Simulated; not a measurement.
fcc Au: surface energy of the (111) face by level of theory

No measured value is used here.

Q: Put these levels in order of the surface energy of the (111) face that they give for fcc Au, smallest first: HSE06, LDA, PBE, PBEsol.

A: PBE (0.73 J/m²), HSE06 (0.84 J/m²), PBEsol (1.00 J/m²), LDA (1.15 J/m²)

Density-functional levels without +SOC have no spin–orbit coupling. Computed faces are unreconstructed. HSE06: exact exchange on metals is sensitive to the k mesh and can open a false gap. Values are at the level's own equilibrium cell; HSE06 at the r²SCAN cell. The program's density-functional and Hartree–Fock values are scalar-relativistic unless marked +SOC, with PAW data made under PBE.
